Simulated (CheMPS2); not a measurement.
# SiH4O (Si(OH)H3): a chain of runs, part 4 of 4

CheMPS2 1.8.12.

## Step 5: The triplet: a single-point energy at DMRG/STO-3G (ground state) (run 14)

prepare.py reads:

```python
import numpy as np
from pyscf import ao2mo, gto, lo, mcscf, scf
from pyscf.tools import fcidump

mol = gto.M(atom=[
    ("Si", (-0.059940, -0.114970, -0.407910)),
    ("O", (-0.059540, -0.091910, 1.217130)),
    ("H", (0.327320, 0.620940, 1.717260)),
    ("H", (1.313150, -0.112770, -0.916850)),
    ("H", (-0.760380, 1.058380, -0.933190)),
    ("H", (-0.760600, -1.359670, -0.676430)),
], basis="sto-3g", spin=2, verbose=3, max_memory=2000)
print("basis functions = %d" % (mol.nao))
mf = scf.ROHF(mol)
mf.conv_tol = 1e-10
mf.max_cycle = 200
mf.kernel()
if not mf.converged:
    mf = mf.newton().run(mf.mo_coeff, mf.mo_occ)
print(f"E(SCF) = {mf.e_tot:.10f}")
# localise doubly occupied and virtual orbitals apart
mo = mf.mo_coeff.copy()
for a, b in ((6, 12), (14, 18)):
    if b - a > 1:
        mo[:, a:b] = lo.PM(mol, mo[:, a:b]).kernel()
mf.mo_coeff = mo
# FCIDUMP for the DMRG program
cas = mcscf.CASCI(mf, 12, 14)
h1, ecore = cas.get_h1eff()
fcidump.from_integrals("FCIDUMP", h1, cas.get_h2eff(), 12, 14, nuc=ecore, ms=2)
```

chemps2.input reads:

```
FCIDUMP = FCIDUMP
GROUP = 0
MULTIPLICITY = 3
NELECTRONS = 14
IRREP = 0
EXCITATION = 0
SWEEP_STATES = 50, 100, 100
SWEEP_ENERGY_CONV = 1e-04, 1e-04, 1e-06
SWEEP_MAX_SWEEPS = 3, 4, 6
SWEEP_NOISE_PREFAC = 0.05, 0.005, 0.0
SWEEP_DVDSON_RTOL = 3e-04, 3e-04, 3e-05
NOCC = 0
NACT = 12
NVIR = 0
MOLCAS_FIEDLER = TRUE
PRINT_CORR = TRUE
TMP_FOLDER = .
```

Started as:

```sh
$ python prepare.py && chemps2 --file=chemps2.input
```

Standard output:

```text
$ python prepare.py
basis functions = 18
converged SCF energy = -361.42280646346
E(SCF) = -361.4228064635

$ chemps2 --file=chemps2.input

Running chemps2 version 1.8.12 () with the following options:

   FCIDUMP            = FCIDUMP
   GROUP              = c1
   MULTIPLICITY       = 3
   NELECTRONS         = 14
   IRREP              = A
   EXCITATION         = 0
   SWEEP_STATES       = [ 50 ; 100 ; 100 ]
   SWEEP_ENERGY_CONV  = [ 0.0001 ; 0.0001 ; 1e-06 ]
   SWEEP_MAX_SWEEPS   = [ 3 ; 4 ; 6 ]
   SWEEP_NOISE_PREFAC = [ 0.05 ; 0.005 ; 0 ]
   SWEEP_DVDSON_RTOL  = [ 0.0003 ; 0.0003 ; 3e-05 ]
   NOCC               = [ 0 ]
   NACT               = [ 12 ]
   NVIR               = [ 0 ]
   MOLCAS_2RDM        =
   MOLCAS_3RDM        =
   MOLCAS_F4RDM       =
   MOLCAS_FOCK        =
   MOLCAS_FIEDLER     = TRUE
   MOLCAS_MPS         = FALSE
   MOLCAS_STATE_AVG   = FALSE
   PRINT_CORR         = TRUE
   TMP_FOLDER         = .

CheMPS2::Hamiltonian : Reading FCIDUMP file FCIDUMP
CheMPS2::Hamiltonian : Finished reading FCIDUMP file FCIDUMP
   EdmistonRuedenberg::FiedlerGlobal : Cost function at start = 104.280689462747
   EdmistonRuedenberg::FiedlerGlobal : Cost function at end   = 29.5173305470609
   EdmistonRuedenberg::FiedlerGlobal : Reordering = [ 3, 8, 5, 4, 11, 10, 7, 9, 0, 6, 1, 2 ].

   CheMPS2: a spin-adapted implementation of DMRG for ab initio quantum chemistry

   Stats: nIt(DAVIDSON) = 19
Energy at sites (10, 11) is -357.218444637645
   Stats: nIt(DAVIDSON) = 22
Energy at sites (9, 10) is -358.442215540352
   Stats: nIt(DAVIDSON) = 26
Energy at sites (8, 9) is -359.018643499665
   Stats: nIt(DAVIDSON) = 18
Energy at sites (7, 8) is -359.554050114354
   Stats: nIt(DAVIDSON) = 11
Energy at sites (6, 7) is -360.036612110927
   Stats: nIt(DAVIDSON) = 12
Energy at sites (5, 6) is -360.351015522345
   Stats: nIt(DAVIDSON) = 12
Energy at sites (4, 5) is -361.068245273568
   Stats: nIt(DAVIDSON) = 32
Energy at sites (3, 4) is -361.344143096885
   Stats: nIt(DAVIDSON) = 3
Energy at sites (2, 3) is -361.343889511372
   Stats: nIt(DAVIDSON) = 1
Energy at sites (1, 2) is -361.343889511372
******************************************************************
***  Information on left sweep 0 of instruction 0:
***     Elapsed wall time        = 5.123128 seconds
***     Minimum energy           = -361.344143096885
***     Maximum discarded weight = 0
******************************************************************
   Stats: nIt(DAVIDSON) = 1
Energy at sites (0, 1) is -361.343889511372
   Stats: nIt(DAVIDSON) = 1
Energy at sites (1, 2) is -361.343889511372
   Stats: nIt(DAVIDSON) = 1
Energy at sites (2, 3) is -361.343889511372
   Stats: nIt(DAVIDSON) = 5
Energy at sites (3, 4) is -361.344143138484
   Stats: nIt(DAVIDSON) = 6
Energy at sites (4, 5) is -361.344703131785
   Stats: nIt(DAVIDSON) = 4
Energy at sites (5, 6) is -361.344717445572
   Stats: nIt(DAVIDSON) = 6
Energy at sites (6, 7) is -361.345517707528
   Stats: nIt(DAVIDSON) = 22
Energy at sites (7, 8) is -361.398995581622
   Stats: nIt(DAVIDSON) = 3
Energy at sites (8, 9) is -361.398992913393
   Stats: nIt(DAVIDSON) = 1
Energy at sites (9, 10) is -361.398992913393
******************************************************************
***  Information on right sweep 0 of instruction 0:
***     Elapsed wall time        = 1.481872 seconds
***     Minimum energy           = -361.398995581622
***     Maximum discarded weight = 4.92999197329626e-05
***     Energy difference with respect to previous leftright sweep = 361.398992913393
******************************************************************
[... 10 site updates ...]
******************************************************************
***  Information on left sweep 1 of instruction 0:
***     Elapsed wall time        = 1.215588 seconds
***     Minimum energy           = -361.509658008161
***     Maximum discarded weight = 1.90705940876765e-05
******************************************************************
[... 10 site updates ...]
******************************************************************
***  Information on right sweep 1 of instruction 0:
***     Elapsed wall time        = 0.738095 seconds
***     Minimum energy           = -361.510159559262
***     Maximum discarded weight = 2.79837653475482e-05
***     Energy difference with respect to previous leftright sweep = 0.111123276432579
******************************************************************
[... 10 site updates ...]
******************************************************************
***  Information on left sweep 2 of instruction 0:
***     Elapsed wall time        = 0.579057 seconds
***     Minimum energy           = -361.510190692411
***     Maximum discarded weight = 2.93364932960149e-05
******************************************************************
[... 10 site updates ...]
******************************************************************
***  Information on right sweep 2 of instruction 0:
***     Elapsed wall time        = 0.551415 seconds
***     Minimum energy           = -361.510197668659
***     Maximum discarded weight = 2.81311296270929e-05
***     Energy difference with respect to previous leftright sweep = 2.158826765708e-05
******************************************************************
***  Information on completed instruction 0:
***     The reduced virtual dimension DSU(2)               = 50
***     The total number of reduced MPS variables          = 6731
***     Minimum energy encountered during all instructions = -361.510197668659
***     Minimum energy encountered during the last sweep   = -361.510197668659
***     Maximum discarded weight during the last sweep     = 2.81311296270929e-05
******************************************************************
[... 10 site updates ...]
******************************************************************
***  Information on left sweep 0 of instruction 1:
***     Elapsed wall time        = 0.851564 seconds
***     Minimum energy           = -361.510424105271
***     Maximum discarded weight = 1.68357502800755e-06
******************************************************************
[... 10 site updates ...]
******************************************************************
***  Information on right sweep 0 of instruction 1:
***     Elapsed wall time        = 1.012349 seconds
***     Minimum energy           = -361.510469321909
***     Maximum discarded weight = 5.28223032480869e-06
***     Energy difference with respect to previous leftright sweep = 0.000325087858868756
******************************************************************
[... 10 site updates ...]
******************************************************************
***  Information on left sweep 1 of instruction 1:
***     Elapsed wall time        = 0.863301 seconds
***     Minimum energy           = -361.510478655222
***     Maximum discarded weight = 5.57832855946908e-06
******************************************************************
[... 10 site updates ...]
******************************************************************
***  Information on right sweep 1 of instruction 1:
***     Elapsed wall time        = 0.984348 seconds
***     Minimum energy           = -361.510480731579
***     Maximum discarded weight = 5.67158661643649e-06
***     Energy difference with respect to previous leftright sweep = 1.89216984836094e-06
******************************************************************
***  Information on completed instruction 1:
***     The reduced virtual dimension DSU(2)               = 100
***     The total number of reduced MPS variables          = 20219
***     Minimum energy encountered during all instructions = -361.510480731579
***     Minimum energy encountered during the last sweep   = -361.510480731579
***     Maximum discarded weight during the last sweep     = 5.67158661643649e-06
******************************************************************
[... 10 site updates ...]
******************************************************************
***  Information on left sweep 0 of instruction 2:
***     Elapsed wall time        = 1.505321 seconds
***     Minimum energy           = -361.51048071505
***     Maximum discarded weight = 5.71073428994883e-06
******************************************************************
[... 10 site updates ...]
******************************************************************
***  Information on right sweep 0 of instruction 2:
***     Elapsed wall time        = 1.514817 seconds
***     Minimum energy           = -361.510480757661
***     Maximum discarded weight = 5.67635291037721e-06
***     Energy difference with respect to previous leftright sweep = 2.12278905564744e-08
******************************************************************
***  Information on completed instruction 2:
***     The reduced virtual dimension DSU(2)               = 100
***     The total number of reduced MPS variables          = 20175
***     Minimum energy encountered during all instructions = -361.510480757661
***     Minimum energy encountered during the last sweep   = -361.510480757661
***     Maximum discarded weight during the last sweep     = 5.67635291037721e-06
******************************************************************
********************************************
***  2-RDM and Correlations calculation  ***
********************************************
   N(N-1)                     = 182
   Double trace of DMRG 2-RDM = 182
   Econst + 0.5 * trace(2DM-A * Ham) = -361.51046477935
   NOON of irrep A = [ 1.9979038631131 , 1.99182279703771 , 1.98141599097455 , 1.9741041939452 , 1.96964648112306 , 1.96699047385605 , 1.00502995581521 , 0.995398437873505 , 0.0348884002913893 , 0.0324292323313609 , 0.0267537171850047 , 0.02361645645386 ].
   Single-orbital entropies (Hamiltonian index order is used!) = [ 0.0701576102914676 , 0.0823456596330951 , 0.0318007644677383 , 0.0915600476159915 , 0.113364008001773 , 0.112365099344294 , 0.746210420184831 , 0.774288130769222 , 0.0964905952898247 , 0.132566414582566 , 0.106733680979179 , 0.106172494681106 ].
   Idistance(0) = 1.05129858285314
   Idistance(1) = 2.8105705271776
   Idistance(2) = 9.83199912323568
***************************************************
***  Timing information 2-RDM and Correlations  ***
***************************************************
***     Elapsed wall time        = 0.360126 seconds
***************************************************
--------------------------------------------------------
Spin correlation function = 4 * ( < S_i^z S_j^z > - < S_i^z > * < S_j^z > )
Hamiltonian index order is used!

   Columns 1 to 8

    0.009067   -0.001309   -0.000085   -0.000323   -0.000203   -0.000208    0.001212   -0.002104
   -0.001309    0.007446   -0.000221   -0.000084   -0.000032   -0.000032    0.001076   -0.000564
   -0.000085   -0.000221    0.003700   -0.000085   -0.000043   -0.000048    0.000783    0.000082
   -0.000323   -0.000084   -0.000085    0.004648   -0.000771   -0.000774    0.000430   -0.000684
   -0.000203   -0.000032   -0.000043   -0.000771    0.008059   -0.000751    0.000530    0.000513
   -0.000208   -0.000032   -0.000048   -0.000774   -0.000751    0.007885    0.000532    0.000464
[... 4 lines of this table left out ...]
    0.000110   -0.000045   -0.000183   -0.000245    0.000293   -0.000141   -0.000061    0.000466
    0.000104   -0.000052   -0.000200   -0.000247   -0.000138    0.000269   -0.000041    0.000435

   Columns 9 to 12

    0.000017   -0.000392    0.000110    0.000104
   -0.000331   -0.000704   -0.000045   -0.000052
   -0.000456    0.000093   -0.000183   -0.000200
    0.000055    0.000044   -0.000245   -0.000247
   -0.000164    0.000108    0.000293   -0.000138
   -0.000166    0.000106   -0.000141    0.000269
[... 4 lines of this table left out ...]
   -0.001020   -0.000589    0.006763   -0.000875
   -0.001027   -0.000591   -0.000875    0.006669

--------------------------------------------------------
Spin-flip correlation function = < S_i^+ S_j^- > + < S_i^- S_j^+ >
Hamiltonian index order is used!

   Columns 1 to 8

    0.009067   -0.001309   -0.000085   -0.000323   -0.000203   -0.000208    0.001212   -0.002104
   -0.001309    0.007446   -0.000221   -0.000084   -0.000032   -0.000032    0.001076   -0.000564
   -0.000085   -0.000221    0.003700   -0.000085   -0.000043   -0.000048    0.000783    0.000082
   -0.000323   -0.000084   -0.000085    0.004648   -0.000771   -0.000774    0.000430   -0.000684
   -0.000203   -0.000032   -0.000043   -0.000771    0.008059   -0.000751    0.000530    0.000513
   -0.000208   -0.000032   -0.000048   -0.000774   -0.000751    0.007885    0.000532    0.000464
[... 4 lines of this table left out ...]
    0.000110   -0.000045   -0.000183   -0.000245    0.000293   -0.000141   -0.000061    0.000466
    0.000104   -0.000052   -0.000200   -0.000247   -0.000138    0.000269   -0.000041    0.000435

   Columns 9 to 12

    0.000017   -0.000392    0.000110    0.000104
   -0.000331   -0.000704   -0.000045   -0.000052
   -0.000456    0.000093   -0.000183   -0.000200
    0.000055    0.000044   -0.000245   -0.000247
   -0.000164    0.000108    0.000293   -0.000138
   -0.000166    0.000106   -0.000141    0.000269
[... 4 lines of this table left out ...]
   -0.001020   -0.000589    0.006763   -0.000875
   -0.001027   -0.000591   -0.000875    0.006669

--------------------------------------------------------
Density correlation function = < n_i n_j > - < n_i > * < n_j >
Hamiltonian index order is used!

   Columns 1 to 8

    0.015513    0.002273    0.000376    0.000393    0.000938    0.000919   -0.001684   -0.002394
    0.002273    0.028518    0.000441    0.000146    0.000273    0.000267   -0.000330   -0.002696
    0.000376    0.000441    0.005957    0.000099    0.000270    0.000269   -0.000562    0.000930
    0.000393    0.000146    0.000099    0.046418    0.000870    0.000867   -0.000299    0.000825
    0.000938    0.000273    0.000270    0.000870    0.051536    0.000987   -0.004578    0.001058
    0.000919    0.000267    0.000269    0.000867    0.000987    0.051337   -0.004406    0.001009
[... 4 lines of this table left out ...]
   -0.001342   -0.000306   -0.000484   -0.002002   -0.045951   -0.001868    0.001185   -0.003290
   -0.001331   -0.000315   -0.000504   -0.002006   -0.001866   -0.045863    0.001126   -0.003207

   Columns 9 to 12

   -0.000966   -0.012695   -0.001342   -0.001331
   -0.000603   -0.027668   -0.000306   -0.000315
   -0.000725   -0.006066   -0.000484   -0.000504
   -0.044413   -0.000898   -0.002002   -0.002006
   -0.001934   -0.001603   -0.045951   -0.001866
   -0.001938   -0.001579   -0.001868   -0.045863
[... 4 lines of this table left out ...]
    0.001172    0.001059    0.050838    0.000988
    0.001178    0.001071    0.000988    0.050729

--------------------------------------------------------
Singlet diradical correlation function = < d_i,up d_j,down > + < d_i,down d_j,up > - < d_i,up > * < d_j,down > - < d_i,down > * < d_j,up >
Hamiltonian index order is used!

   Columns 1 to 8

   -0.000041    0.001814    0.000232    0.000359    0.000563    0.000556   -0.001646   -0.000291
    0.001814   -0.000028    0.000349    0.000115    0.000146    0.000143   -0.000842   -0.001037
    0.000232    0.000349   -0.000007    0.000098    0.000154    0.000155   -0.000626   -0.001264
    0.000359    0.000115    0.000098   -0.000011    0.000821    0.000821   -0.000368   -0.000517
    0.000563    0.000146    0.000154    0.000821   -0.000032    0.000873   -0.002106   -0.001724
    0.000556    0.000143    0.000155    0.000821    0.000873   -0.000031   -0.002032   -0.001656
[... 4 lines of this table left out ...]
    0.000361    0.000158    0.000237    0.000592    0.001444    0.000577   -0.001197   -0.001596
    0.000359    0.000166    0.000254    0.000591    0.000575    0.001421   -0.001155   -0.001550

   Columns 9 to 12

    0.000236    0.002489    0.000361    0.000359
    0.000399    0.002439    0.000158    0.000166
    0.000534    0.000472    0.000237    0.000254
    0.001042    0.000309    0.000592    0.000591
    0.000532    0.000527    0.001444    0.000575
    0.000533    0.000518    0.000577    0.001421
[... 4 lines of this table left out ...]
    0.001104    0.000827   -0.000023    0.000938
    0.001110    0.000833    0.000938   -0.000022

--------------------------------------------------------
Two-orbital mutual information = 0.5 * ( s1(i) + s1(j) - s2(i,j) ) * ( 1 - delta(i,j) )
Hamiltonian index order is used!

   Columns 1 to 8

    0           0.006038    0.000647    0.000727    0.001071    0.001062    0.002839    0.006011
    0.006038    0           0.001819    0.000304    0.000152    0.000153    0.000651    0.007679
    0.000647    0.001819    0           0.000268    0.000313    0.000324    0.000736    0.005004
    0.000727    0.000304    0.000268    0           0.002212    0.002214    0.000252    0.003283
    0.001071    0.000152    0.000313    0.002212    0           0.002331    0.011151    0.004447
    0.001062    0.000153    0.000324    0.002214    0.002331    0           0.010725    0.004327
[... 4 lines of this table left out ...]
    0.000998    0.000182    0.000424    0.001848    0.062554    0.001560    0.004876    0.004875
    0.000989    0.000194    0.000462    0.001845    0.001565    0.062441    0.004623    0.004713

   Columns 9 to 12

    0.000590    0.017150    0.000998    0.000989
    0.000614    0.038106    0.000182    0.000194
    0.001201    0.007286    0.000424    0.000462
    0.061338    0.000676    0.001848    0.001845
    0.001603    0.001179    0.062554    0.001565
    0.001622    0.001162    0.001560    0.062441
[... 4 lines of this table left out ...]
    0.002875    0.001564    0           0.001923
    0.002907    0.001585    0.001923    0

--------------------------------------------------------
```

It took 18 s on 1 thread of Arm Neoverse V1, shared host; peak memory 0.12 GiB.

## Step 6: All runs side by side

| run | bond dimension | bond dims | partner | energy (Eh) | wall time |
| --- | --- | --- | --- | --- | --- |
| 2 | 10 | (5, 10) | base | -361.854197 | 6.5 s |
| 3 | 20 | (10, 20) | base | -361.860456 | 9.6 s |
| 4 | 35 | (17, 35) | base | -361.861659 | 11 s |
| 5 | 50 | (25, 50) | base | -361.861796 | 12 s |
| 6 | 75 | (37, 75) | base | -361.861904 | 14 s |
| 7 | 100 | (50, 100) | base | -361.861918 | 17 s |
| 9 | 10 | (5, 10) | triplet | -361.497288 | 7.9 s |
| 10 | 20 | (10, 20) | triplet | not converged | 13 s |
| 11 | 35 | (17, 35) | triplet | -361.509805 | 13 s |
| 12 | 50 | (25, 50) | triplet | -361.510043 | 20 s |
| 13 | 75 | (37, 75) | triplet | -361.510358 | 20 s |
| 14 | 100 | (50, 100) | triplet | -361.510481 | 18 s |

Convergence of the total energy of singlet SiH4O with the bond dimension, against the last point:

| bond dimension | from the last (mEh) | wall time |
| --- | --- | --- |
| 10 | +7.721 | 6.5 s |
| 20 | +1.462 | 9.6 s |
| 35 | +0.258 | 11 s |
| 50 | +0.121 | 12 s |
| 75 | +0.013 | 14 s |
| 100 | +0.000 | 17 s |

## Step 7: Summary of results

The summary covers parts 1 to 4.

| quantity | value |
| --- | --- |
| triplet, run 14: total energy | -361.51048 Eh |
| vertical energy of the triplet above the singlet (run 2, bond dimension 10) | 9.712 eV |
| vertical energy of the triplet above the singlet (run 4, bond dimension 35) | 9.574 eV |
| vertical energy of the triplet above the singlet (run 5, bond dimension 50) | 9.572 eV |
| vertical energy of the triplet above the singlet (run 6, bond dimension 75) | 9.566 eV |
| vertical energy of the triplet above the singlet (run 7, bond dimension 100) | 9.563 eV |

In words: For the total energy of singlet SiH4O to stay within 5 mEh of the last point, 20 is the first point of the series from which all later ones do (9.6 s against 17 s). For the total energy of singlet SiH4O to stay within 1 mEh of the last point, 35 is the first point of the series from which all later ones do (11 s against 17 s). In runs 2, 3, 4, 5, 6, 7, 9, 11 and more the basis is minimal, so the values are rough. All runs together took 2.7 min, the longest 20 s. 1 of the 12 runs did not end normally.
